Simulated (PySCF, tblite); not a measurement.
# C₄H₆O₂: deprotonation, part 4 of 4

tblite 0.8.0 and PySCF 2.14.0. Atoms count from 0. Earlier steps stand in the parts before.

## 29. Single point (C₄H₅O₂−): M06-2X/ma-def2-TZVP

Geometry: PBE0-D3(BJ)/ma-def2-SVP.

The job: settings as JSON, then the geometry in Å.

```
{"job": {"kind": "sp", "xc": "M06-2X", "basis": "ma-def2-TZVP", "grid": 3}, "charge": -1, "multiplicity": 1}
C      1.853801    -0.351741     0.042787
C      0.663857     0.114347    -0.482841
O      0.455340     0.751628    -1.561507
C     -0.584370    -0.195265     0.352536
C     -1.883762     0.210873    -0.308460
O     -0.590307    -0.710841     1.459233
H      2.792230    -0.180175    -0.492190
H      1.864927    -0.889741     0.992315
H     -1.850480     1.283420    -0.550718
H     -1.978028    -0.298855    -1.279302
H     -2.731456    -0.029395     0.348531
```

What it wrote:

```text
coarse grid: 43440 points
cycle   1  E = -305.6506770142  dE =  9.398e-01  |g| = 1.070e+00  |ddm| = 2.665e+00
cycle   2  E = -305.2764995314  dE =  3.742e-01  |g| = 1.812e+00  |ddm| = 3.784e+01
cycle   3  E = -305.8822226397  dE = -6.057e-01  |g| = 1.676e-01  |ddm| = 3.676e+01
cycle   4  E = -305.8869945020  dE = -4.772e-03  |g| = 1.035e-01  |ddm| = 3.491e-01
cycle   5  E = -305.8892140803  dE = -2.220e-03  |g| = 3.077e-02  |ddm| = 4.082e-01
cycle   6  E = -305.8894151671  dE = -2.011e-04  |g| = 8.544e-03  |ddm| = 7.168e-02
cycle   7  E = -305.8894364402  dE = -2.127e-05  |g| = 4.163e-03  |ddm| = 6.245e-02
cycle   8  E = -305.8894413300  dE = -4.890e-06  |g| = 1.293e-03  |ddm| = 2.115e-02
final grid: 133680 points
cycle   9  E = -305.8906469274  dE = -6.374e-06  |g| = 2.395e-03  |ddm| = 2.769e-02
cycle  10  E = -305.8906462297  dE =  6.977e-07  |g| = 3.276e-03  |ddm| = 9.277e-03
cycle  11  E = -305.8906481123  dE = -1.883e-06  |g| = 2.830e-04  |ddm| = 3.674e-03
cycle  12  E = -305.8906481276  dE = -1.536e-08  |g| = 2.037e-04  |ddm| = 6.227e-04
cycle  13  E = -305.8906481372  dE = -9.532e-09  |g| = 3.624e-05  |ddm| = 4.026e-04
converged SCF energy = -305.8906481372
```

Run time: 43 s. Hardware: 1 thread of Arm Neoverse N1, shared host; peak memory 0.72 GiB.

## 30. Deprotonation: M06-2X/ma-def2-TZVP

This step combines the energies above: geometries from PBE0-D3(BJ)/ma-def2-SVP, zero-point and thermal terms from GFN2-xTB.

The job: settings as JSON, then the geometry in Å.

```
{"job": {"kind": "ac", "geom": {"xc": "PBE0", "basis": "ma-def2-SVP", "d3": "d3bj", "grid": 1}, "level": {"xc": "M06-2X", "basis": "ma-def2-TZVP", "grid": 3}}, "charge": 0, "multiplicity": 1}
C      1.941458    -0.217772     0.227838
C      0.641116     0.150491    -0.414006
O      0.539321     0.649478    -1.509185
C     -0.639340    -0.155696     0.399410
C     -1.941446     0.219513    -0.234898
O     -0.535662    -0.661637     1.491247
H      1.980650     0.144478     1.264993
H      2.774956     0.178713    -0.363745
H      2.017035    -1.315672     0.286800
H     -2.023586     1.318313    -0.264601
H     -1.978079    -0.115852    -1.280997
H     -2.773020    -0.195386     0.346686
```

Output (the driver's rows laid out field by field):

```text
deprotonation site by site, M06-2X/ma-def2-TZVP // PBE0-D3(BJ)/ma-def2-SVP

row 1
  formula                 C4H5O2
  charge                  -1
  multiplicity            1
  smiles                  C=C([O-])C(C)=O
  kept                    yes
  pieces                  1
  point_group             C1
  atom                    0
  element                 C
  faults                  imaginary_mode
  electronic              1510.97
  enthalpy                1481.93
  free_energy             1453.5
  share_gas               1.0
```

Wall time 89 s (1 thread of Arm Neoverse N1, shared host); peak memory 0.72 GiB.

Energy needed to remove a proton (kJ/mol, gas phase, 298 K for the thermal columns):

```tsv
site	product	electronic	enthalpy	free energy
C0	C=C([O-])C(C)=O	1511.0	1481.9	1453.5
```

The driver flags rows whose values are rough: an imaginary mode (C0).

## 31. Single point (C₄H₆O₂): PBE0-D3(BJ)/6-31G

Geometry: PBE0-D3(BJ)/ma-def2-SVP.

Settings changed since step 30:

```diff
@@ -1,2 +1,2 @@
-{"job": {"kind": "ac", "geom": {"xc": "PBE0", "basis": "ma-def2-SVP", "d3": "d3bj", "grid": 1}, "level": {"xc": "M06-2X", "basis": "ma-def2-TZVP", "grid": 3}}, "charge": 0, "multiplicity": 1}
+{"job": {"kind": "sp", "xc": "PBE0", "basis": "6-31G", "d3": "d3bj", "grid": 2}, "charge": 0, "multiplicity": 1}
 C      1.941458    -0.217772     0.227838
```

What it wrote:

```text
coarse grid: 10240 points
cycle   1  E = -305.8354989196  dE =  9.913e-01  |g| = 1.071e+00  |ddm| = 3.437e+00
cycle   2  E = -304.9631109072  dE =  8.724e-01  |g| = 2.370e+00  |ddm| = 3.964e+00
cycle   3  E = -306.0814543020  dE = -1.118e+00  |g| = 1.341e-01  |ddm| = 2.918e+00
cycle   4  E = -306.0851796928  dE = -3.725e-03  |g| = 6.725e-02  |ddm| = 1.752e-01
cycle   5  E = -306.0861940520  dE = -1.014e-03  |g| = 1.267e-02  |ddm| = 7.181e-02
cycle   6  E = -306.0862308134  dE = -3.676e-05  |g| = 3.843e-03  |ddm| = 1.445e-02
cycle   7  E = -306.0862336919  dE = -2.878e-06  |g| = 4.268e-04  |ddm| = 6.590e-03
final grid: 99480 points
cycle   8  E = -306.0338518974  dE =  6.279e-06  |g| = 1.218e-02  |ddm| = 1.787e-02
cycle   9  E = -306.0337589954  dE =  9.290e-05  |g| = 2.483e-02  |ddm| = 3.424e-02
cycle  10  E = -306.0338822261  dE = -1.232e-04  |g| = 1.619e-03  |ddm| = 2.357e-02
cycle  11  E = -306.0338828439  dE = -6.179e-07  |g| = 8.022e-05  |ddm| = 1.289e-03
cycle  12  E = -306.0338828449  dE = -9.794e-10  |g| = 5.426e-05  |ddm| = 1.863e-04
converged SCF energy = -306.0338828449
```

Run time: 3 s. Hardware: 1 thread of Arm Neoverse N1, shared host.

## 32. Single point (C₄H₅O₂−): PBE0-D3(BJ)/6-31G

Geometry: PBE0-D3(BJ)/ma-def2-SVP.

The job: settings as JSON, then the geometry in Å.

```
{"job": {"kind": "sp", "xc": "PBE0", "basis": "6-31G", "d3": "d3bj", "grid": 2}, "charge": -1, "multiplicity": 1}
C      1.853801    -0.351741     0.042787
C      0.663857     0.114347    -0.482841
O      0.455340     0.751628    -1.561507
C     -0.584370    -0.195265     0.352536
C     -1.883762     0.210873    -0.308460
O     -0.590307    -0.710841     1.459233
H      2.792230    -0.180175    -0.492190
H      1.864927    -0.889741     0.992315
H     -1.850480     1.283420    -0.550718
H     -1.978028    -0.298855    -1.279302
H     -2.731456    -0.029395     0.348531
```

What it wrote:

```text
coarse grid: 9616 points
cycle   1  E = -305.2254868603  dE =  9.290e-01  |g| = 1.124e+00  |ddm| = 3.417e+00
cycle   2  E = -304.3200360200  dE =  9.055e-01  |g| = 2.354e+00  |ddm| = 5.045e+00
cycle   3  E = -305.4627820910  dE = -1.143e+00  |g| = 3.468e-01  |ddm| = 3.978e+00
cycle   4  E = -305.4895284579  dE = -2.675e-02  |g| = 1.701e-01  |ddm| = 6.028e-01
cycle   5  E = -305.4959366948  dE = -6.408e-03  |g| = 6.437e-02  |ddm| = 2.428e-01
cycle   6  E = -305.4968851726  dE = -9.485e-04  |g| = 1.693e-02  |ddm| = 9.026e-02
cycle   7  E = -305.4969417707  dE = -5.660e-05  |g| = 5.350e-03  |ddm| = 2.457e-02
cycle   8  E = -305.4969492961  dE = -7.525e-06  |g| = 9.982e-04  |ddm| = 8.347e-03
final grid: 94112 points
cycle   9  E = -305.4443221677  dE =  7.900e-06  |g| = 1.236e-02  |ddm| = 2.117e-02
cycle  10  E = -305.4442070444  dE =  1.151e-04  |g| = 2.630e-02  |ddm| = 4.072e-02
cycle  11  E = -305.4443542525  dE = -1.472e-04  |g| = 2.070e-03  |ddm| = 2.966e-02
cycle  12  E = -305.4443553279  dE = -1.075e-06  |g| = 5.697e-04  |ddm| = 2.836e-03
cycle  13  E = -305.4443553983  dE = -7.048e-08  |g| = 9.305e-05  |ddm| = 6.634e-04
cycle  14  E = -305.4443553999  dE = -1.588e-09  |g| = 4.798e-05  |ddm| = 1.938e-04
converged SCF energy = -305.4443553999
```

It took 3 s on 1 thread of Arm Neoverse N1, shared host.

## 33. Deprotonation: PBE0-D3(BJ)/6-31G

This step combines the energies above: geometries from PBE0-D3(BJ)/ma-def2-SVP, zero-point and thermal terms from GFN2-xTB.

The job: settings as JSON, then the geometry in Å.

```
{"job": {"kind": "ac", "geom": {"xc": "PBE0", "basis": "ma-def2-SVP", "d3": "d3bj", "grid": 1}, "level": {"xc": "PBE0", "basis": "6-31G", "d3": "d3bj"}}, "charge": 0, "multiplicity": 1}
C      1.941458    -0.217772     0.227838
C      0.641116     0.150491    -0.414006
O      0.539321     0.649478    -1.509185
C     -0.639340    -0.155696     0.399410
C     -1.941446     0.219513    -0.234898
O     -0.535662    -0.661637     1.491247
H      1.980650     0.144478     1.264993
H      2.774956     0.178713    -0.363745
H      2.017035    -1.315672     0.286800
H     -2.023586     1.318313    -0.264601
H     -1.978079    -0.115852    -1.280997
H     -2.773020    -0.195386     0.346686
```

Output (the driver's rows laid out field by field):

```text
deprotonation site by site, PBE0-D3(BJ)/6-31G // PBE0-D3(BJ)/ma-def2-SVP

row 1
  formula                 C4H5O2
  charge                  -1
  multiplicity            1
  smiles                  C=C([O-])C(C)=O
  kept                    yes
  pieces                  1
  point_group             C1
  atom                    0
  element                 C
  faults                  imaginary_mode
  electronic              1547.8
  enthalpy                1518.76
  free_energy             1490.33
  share_gas               1.0
```

It took 6.1 s on 1 thread of Arm Neoverse N1, shared host.

Energy needed to remove a proton (kJ/mol, gas phase, 298 K for the thermal columns):

```tsv
site	product	electronic	enthalpy	free energy
C0	C=C([O-])C(C)=O	1547.8	1518.8	1490.3
```

The driver flags rows whose values are rough: an imaginary mode (C0).

## 34. Single point (C₄H₆O₂): PBE0-D3(BJ)/def2-SVPD

Geometry: PBE0-D3(BJ)/ma-def2-SVP.

Settings changed since step 33:

```diff
@@ -1,2 +1,2 @@
-{"job": {"kind": "ac", "geom": {"xc": "PBE0", "basis": "ma-def2-SVP", "d3": "d3bj", "grid": 1}, "level": {"xc": "PBE0", "basis": "6-31G", "d3": "d3bj"}}, "charge": 0, "multiplicity": 1}
+{"job": {"kind": "sp", "xc": "PBE0", "basis": "def2-SVPD", "d3": "d3bj", "grid": 2}, "charge": 0, "multiplicity": 1}
 C      1.941458    -0.217772     0.227838
```

What it wrote:

```text
coarse grid: 10240 points
cycle   1  E = -305.6629043344  dE =  8.126e-01  |g| = 1.013e+00  |ddm| = 4.619e+00
cycle   2  E = -304.9413242540  dE =  7.216e-01  |g| = 2.196e+00  |ddm| = 3.891e+00
cycle   3  E = -305.8698815012  dE = -9.286e-01  |g| = 1.260e-01  |ddm| = 2.880e+00
cycle   4  E = -305.8730897141  dE = -3.208e-03  |g| = 6.494e-02  |ddm| = 2.495e-01
cycle   5  E = -305.8740752746  dE = -9.856e-04  |g| = 9.129e-03  |ddm| = 8.654e-02
cycle   6  E = -305.8740919583  dE = -1.668e-05  |g| = 3.340e-03  |ddm| = 1.677e-02
cycle   7  E = -305.8740942473  dE = -2.289e-06  |g| = 7.496e-04  |ddm| = 4.917e-03
final grid: 99480 points
cycle   8  E = -305.9301479354  dE =  2.659e-06  |g| = 1.425e-02  |ddm| = 9.565e-02
cycle   9  E = -305.9300259472  dE =  1.220e-04  |g| = 2.895e-02  |ddm| = 4.347e-02
cycle  10  E = -305.9301874535  dE = -1.615e-04  |g| = 1.655e-03  |ddm| = 2.905e-02
cycle  11  E = -305.9301880785  dE = -6.250e-07  |g| = 8.690e-05  |ddm| = 2.233e-03
cycle  12  E = -305.9301880801  dE = -1.551e-09  |g| = 4.397e-05  |ddm| = 3.019e-04
converged SCF energy = -305.9301880801
```

It took 11 s on 1 thread of Arm Neoverse N1, shared host.

## 35. Single point (C₄H₅O₂−): PBE0-D3(BJ)/def2-SVPD

Geometry: PBE0-D3(BJ)/ma-def2-SVP.

The job: settings as JSON, then the geometry in Å.

```
{"job": {"kind": "sp", "xc": "PBE0", "basis": "def2-SVPD", "d3": "d3bj", "grid": 2}, "charge": -1, "multiplicity": 1}
C      1.853801    -0.351741     0.042787
C      0.663857     0.114347    -0.482841
O      0.455340     0.751628    -1.561507
C     -0.584370    -0.195265     0.352536
C     -1.883762     0.210873    -0.308460
O     -0.590307    -0.710841     1.459233
H      2.792230    -0.180175    -0.492190
H      1.864927    -0.889741     0.992315
H     -1.850480     1.283420    -0.550718
H     -1.978028    -0.298855    -1.279302
H     -2.731456    -0.029395     0.348531
```

What it wrote:

```text
coarse grid: 9616 points
cycle   1  E = -305.0490119938  dE =  7.509e-01  |g| = 1.069e+00  |ddm| = 4.630e+00
cycle   2  E = -304.0182402262  dE =  1.031e+00  |g| = 2.409e+00  |ddm| = 2.378e+01
cycle   3  E = -305.2601959302  dE = -1.242e+00  |g| = 3.722e-01  |ddm| = 2.306e+01
cycle   4  E = -305.2866786138  dE = -2.648e-02  |g| = 2.027e-01  |ddm| = 7.875e-01
cycle   5  E = -305.2951539273  dE = -8.475e-03  |g| = 6.628e-02  |ddm| = 3.523e-01
cycle   6  E = -305.2961491708  dE = -9.952e-04  |g| = 1.326e-02  |ddm| = 9.606e-02
cycle   7  E = -305.2961750450  dE = -2.587e-05  |g| = 7.472e-03  |ddm| = 3.209e-02
cycle   8  E = -305.2961895069  dE = -1.446e-05  |g| = 9.482e-04  |ddm| = 1.491e-02
cycle   9  E = -305.2961896977  dE = -1.908e-07  |g| = 3.219e-04  |ddm| = 3.171e-03
final grid: 94112 points
cycle  10  E = -305.3520557036  dE = -5.388e-06  |g| = 1.253e-02  |ddm| = 1.186e-01
cycle  11  E = -305.3519449651  dE =  1.107e-04  |g| = 2.635e-02  |ddm| = 4.427e-02
cycle  12  E = -305.3520871440  dE = -1.422e-04  |g| = 1.752e-03  |ddm| = 3.076e-02
cycle  13  E = -305.3520878912  dE = -7.472e-07  |g| = 5.060e-04  |ddm| = 3.126e-03
cycle  14  E = -305.3520879396  dE = -4.838e-08  |g| = 1.620e-04  |ddm| = 8.161e-04
cycle  15  E = -305.3520879455  dE = -5.959e-09  |g| = 4.136e-05  |ddm| = 4.080e-04
converged SCF energy = -305.3520879455
```

Wall time 11 s (1 thread of Arm Neoverse N1, shared host).

## 36. Deprotonation: PBE0-D3(BJ)/def2-SVPD

This step combines the energies above: geometries from PBE0-D3(BJ)/ma-def2-SVP, zero-point and thermal terms from GFN2-xTB.

The job: settings as JSON, then the geometry in Å.

```
{"job": {"kind": "ac", "geom": {"xc": "PBE0", "basis": "ma-def2-SVP", "d3": "d3bj", "grid": 1}, "level": {"xc": "PBE0", "basis": "def2-SVPD", "d3": "d3bj"}}, "charge": 0, "multiplicity": 1}
C      1.941458    -0.217772     0.227838
C      0.641116     0.150491    -0.414006
O      0.539321     0.649478    -1.509185
C     -0.639340    -0.155696     0.399410
C     -1.941446     0.219513    -0.234898
O     -0.535662    -0.661637     1.491247
H      1.980650     0.144478     1.264993
H      2.774956     0.178713    -0.363745
H      2.017035    -1.315672     0.286800
H     -2.023586     1.318313    -0.264601
H     -1.978079    -0.115852    -1.280997
H     -2.773020    -0.195386     0.346686
```

Output (the driver's rows laid out field by field):

```text
deprotonation site by site, PBE0-D3(BJ)/def2-SVPD // PBE0-D3(BJ)/ma-def2-SVP

row 1
  formula                 C4H5O2
  charge                  -1
  multiplicity            1
  smiles                  C=C([O-])C(C)=O
  kept                    yes
  pieces                  1
  point_group             C1
  atom                    0
  element                 C
  faults                  imaginary_mode
  electronic              1517.8
  enthalpy                1488.76
  free_energy             1460.33
  share_gas               1.0
```

It took 22 s on 1 thread of Arm Neoverse N1, shared host.

Energy needed to remove a proton (kJ/mol, gas phase, 298 K for the thermal columns):

```tsv
site	product	electronic	enthalpy	free energy
C0	C=C([O-])C(C)=O	1517.8	1488.8	1460.3
```

The driver flags rows whose values are rough: an imaginary mode (C0).

## 37. Results

This closing draws on all 4 parts.

```
                                          quantity                  value
         strongest single infrared mode (GFN2-xTB)  1769 cm⁻¹, 433 km/mol
                      zero-point energy (GFN2-xTB)          57.0 kcal/mol
                                       point group                     Ci
              rotational constants (main isotopes)   5.33, 3.38, 2.12 GHz
ΔH of deprotonation, C0 (PBE0-D3(BJ)/ma-def2-TZVP)          1488.9 kJ/mol
   ΔH of deprotonation, C0 (PBE0-D3(BJ)/6-311+G**)          1487.6 kJ/mol
   ΔH of deprotonation, C0 (PBE0-D3(BJ)/def2-TZVP)          1498.5 kJ/mol
 ΔH of deprotonation, C0 (PBE0-D3(BJ)/ma-def2-SVP)          1481.9 kJ/mol
    ΔH of deprotonation, C0 (LC-wPBE/ma-def2-TZVP)          1507.0 kJ/mol
 ΔH of deprotonation, C0 (PBE-D3(BJ)/ma-def2-TZVP)          1467.7 kJ/mol
     ΔH of deprotonation, C0 (M06-2X/ma-def2-TZVP)          1481.9 kJ/mol
       ΔH of deprotonation, C0 (PBE0-D3(BJ)/6-31G)          1518.8 kJ/mol
   ΔH of deprotonation, C0 (PBE0-D3(BJ)/def2-SVPD)          1488.8 kJ/mol
```

What this shows: The lowest mode is imaginary (39i cm⁻¹), so the xTB geometry is not a minimum: the zero-point energy counts the real modes alone, and all values at this geometry belong to a saddle point. Unscaled tight-binding wavenumbers are off by several per cent, some by more. Its intensities can rank the bands wrongly. The optimisation took 4 steps and gained 0.032 eV; among the close pairs (by a distance rule), C4–H9 changed most, from 1.089 to 1.102 Å (PBE0/ma-def2-SVP). No frequency check was run at this level, so the end point may be a saddle. The ΔH of deprotonation at C0 is 1488.9 kJ/mol at PBE0-D3(BJ)/ma-def2-TZVP; zero-point and thermal terms move it by -29.1 kJ/mol from the electronic value. The driver flags rows whose values are rough: an imaginary mode (C0). def2-TZVP has no diffuse functions, so free anions lie too high and their energies here are off. 6-31G has no diffuse functions, so free anions lie too high and their energies here are off.

The anion's highest level is positive in at least one run, so there the basis alone may hold the extra electron.
